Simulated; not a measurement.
Input:
A basis named .json is the Basis Set Exchange file of that set.

Input:
```yaml
crystal:
  periodic: [false, false, false]
  atoms:
    - {symbol: C, position_ang: [-0.00000000, -0.00000000, -0.62581252]}
    - {symbol: N, position_ang: [0.00000000, 0.00000000, 0.53641073]}
basis:
  gaussian:
    orbitals: def2-QZVPP.json
magnetization: {spin_polarized: true, initial_magnetization: 1}
correlation: {method: ccsd_t, electrons: outside_noble_gas}
```

Question: Predict the final energy.

Answer: -92.58986 Eh (CCSD(T)/def2-QZVPP). The basis has 114 functions.

The determinant is spin-contaminated: <S^2> is 1.12 against 0.75 for a pure state.
